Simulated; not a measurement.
# C5H8 (spiropentane): PBE/cc-pVDZ

Aim: the energy change on altering one bond length of C5H8 (spiropentane) at PBE/cc-pVDZ, from 2 runs. 

The results are computed with an electronic-structure code.

24 further runs of the same task are left out: 24 set aside as unsound or not needed. Runs told in other sessions of the task aren't counted.

### Step 1. The system as given

C5H8: 13 atoms, total charge 0, spin state singlet. As SMILES, `C1CC12CC2`. Geometry: relaxed at PBE0-D4/def2-TZVP.

Bond lengths: C1–C2 1.518 Å, C1–C3 1.473 Å, C2–C3 1.473 Å, C3–C4 1.473 Å, C3–C5 1.473 Å, C4–C5 1.518 Å, C1–H6 1.084 Å, C1–H7 1.084 Å, C2–H8 1.084 Å, C2–H9 1.084 Å, C4–H10 1.084 Å, C4–H11 1.084 Å, C5–H12 1.084 Å, C5–H13 1.084 Å. Some angles: C1–C2–C3 59.0°, C2–C1–C3 59.0°, C1–C3–C2 62.0°, C1–C3–C4 137.3°, C1–C3–C5 137.3°, C2–C3–C4 137.3°, C2–C3–C5 137.3°, C4–C3–C5 62.0°, C3–C4–C5 59.0°, C3–C5–C4 59.0°.

### Step 2. The energy at PBE/cc-pVDZ

The input, input.yaml:

```yaml
crystal:
  periodic: [false, false, false]
  atoms:
    - symbol: C
      position_ang: [-0.628060, 0.286420, 1.300910]
    - symbol: C
      position_ang: [-1.017930, -0.940960, 0.497180]
    - symbol: C
      position_ang: [0.000000, 0.000020, 0.000010]
    - symbol: C
      position_ang: [1.364390, -0.073670, -0.549380]
    - symbol: C
      position_ang: [0.281610, 0.728210, -1.248690]
    - symbol: H
      position_ang: [-0.044530, 0.131660, 2.201560]
    - symbol: H
      position_ang: [-1.346770, 1.096080, 1.360470]
    - symbol: H
      position_ang: [-1.994280, -0.942410, 0.025600]
    - symbol: H
      position_ang: [-0.692030, -1.906820, 0.866690]
    - symbol: H
      position_ang: [1.684080, -0.998620, -1.016190]
    - symbol: H
      position_ang: [2.153040, 0.477550, -0.049550]
    - symbol: H
      position_ang: [-0.114270, 0.333180, -2.177600]
    - symbol: H
      position_ang: [0.354750, 1.809360, -1.211000]
basis:
  gaussian:
    orbitals: cc-pVDZ
hamiltonian:
  xc: pbe
output:
  orbitals: {seedname: orbitals}
accuracy: high
```

Launch:

```
$ dft run input.yaml --threads 1 --pin off --max-ram 3480MiB --events-out events.jsonl --progress --plain --runs-dir runs
```

What it wrote:

```text
Warning: RAYON_NUM_THREADS=1 ignored (pool sized by the plan → 1); use --threads N
Functional definition: PBE
  name "PBE"
  parameter kappa = 0.804
  parameter beta = 0.06672455060314922
  exchange = pbe_x(kappa = kappa, mu = beta*pi^2/3)
  correlation = pbe_c(beta = beta)
2686 factors; integrals over basis functions are off by at most 3.4e-9 eV
mean field evaluation 1: about -5294.4446 eV, gradient 6.6e1 eV
mean field evaluation 2: about -5278.6827 eV, gradient 1.0e2 eV
mean field evaluation 4: about -5306.3261 eV, gradient 6.1e0 eV
mean field evaluation 8: about -5306.4016 eV, gradient 1.6e-2 eV
mean field evaluation 16: about -5306.4016 eV, gradient 3.7e-7 eV
mean field -5306.40157337 eV, -195.0066610133 hartree, gradient 4.6e-8 eV, S^2 0.000000; 0 other end points of the search recorded, 0 dependent functions left out
reference -5306.40157713 eV, -195.0066611515 hartree; 19, 19 occupied and 91, 91 virtual orbitals, 2686 factors
Total energy: -5306.40157713 eV, -195.0066611515 hartree
```

Run time: 8.7 s. Hardware: 1 thread of Arm Neoverse V2, shared host; peak memory 0.35 GiB.

### Step 3. The distorted shape

The input, input.yaml:

```yaml
crystal:
  periodic: [false, false, false]
  atoms:
    - {symbol: C, position_ang: [-0.139894, 0.287145, 1.536696]}
    - {symbol: C, position_ang: [-0.529764, -0.940235, 0.732966]}
    - {symbol: C, position_ang: [0.488166, 0.000745, 0.235796]}
    - {symbol: C, position_ang: [1.852556, -0.072945, -0.313594]}
    - {symbol: C, position_ang: [0.769776, 0.728935, -1.012904]}
    - {symbol: H, position_ang: [0.443636, 0.132385, 2.437346]}
    - {symbol: H, position_ang: [-0.858604, 1.096805, 1.596256]}
    - {symbol: H, position_ang: [-1.994280, -0.942410, 0.025600]}
    - {symbol: H, position_ang: [-0.203864, -1.906095, 1.102476]}
    - {symbol: H, position_ang: [2.172246, -0.997895, -0.780404]}
    - {symbol: H, position_ang: [2.641206, 0.478275, 0.186236]}
    - {symbol: H, position_ang: [0.373896, 0.333905, -1.941814]}
    - {symbol: H, position_ang: [0.842916, 1.810085, -0.975214]}
basis:
  gaussian:
    orbitals: cc-pVDZ
hamiltonian:
  xc: {name: PBE}
accuracy: high
output:
  orbitals: {seedname: orbitals}
```

Launch:

```
$ dft run input.yaml --threads 1 --pin off --max-ram 3480MiB --events-out events.jsonl --progress --plain --runs-dir runs
```

What it wrote, cut to the lines that bear on the results:

```text
Warning: RAYON_NUM_THREADS=1 ignored (pool sized by the plan → 1); use --threads N
[... 6 set-up lines as earlier in the session ...]
2685 factors; integrals over basis functions are off by at most 3.3e-9 eV
mean field evaluation 1: about -5291.1523 eV, gradient 6.9e1 eV
mean field evaluation 2: about -5265.0558 eV, gradient 1.2e2 eV
mean field evaluation 4: about -5304.3844 eV, gradient 8.8e0 eV
mean field evaluation 8: about -5304.5517 eV, gradient 8.6e-2 eV
mean field evaluation 16: about -5304.5517 eV, gradient 1.2e-5 eV
mean field -5304.55174434 eV, -194.9386810501 hartree, gradient 4.7e-8 eV, S^2 0.000000; 0 other end points of the search recorded, 0 dependent functions left out
reference -5304.55174812 eV, -194.9386811890 hartree; 19, 19 occupied and 91, 91 virtual orbitals, 2685 factors
Total energy: -5304.55174812 eV, -194.9386811890 hartree
```

It took 9 s on 1 thread of Arm Neoverse V2, shared host; peak memory 0.35 GiB.

### Step 4. Outcome

Level: PBE/cc-pVDZ.

```
                                                         quantity          value
                                        first shape: total energy  -195.00666 Eh
                                         first shape: HOMO energy       -6.40 eV
                                         first shape: LUMO energy        1.53 eV
                                       first shape: HOMO–LUMO gap        7.93 eV
                                    distorted shape: total energy  -194.93868 Eh
                                     distorted shape: HOMO energy       -6.47 eV
                                     distorted shape: LUMO energy       -0.98 eV
                                   distorted shape: HOMO–LUMO gap        5.48 eV
energy change with the C2–H8 bond stretched from 1.084 to 1.626 Å       1.850 eV
```

What this shows: With the C2–H8 bond stretched from 1.084 to 1.626 Å the energy rises by 1.85 eV (178 kJ/mol). The first shape isn't relaxed at this level, so the change isn't measured from a minimum.
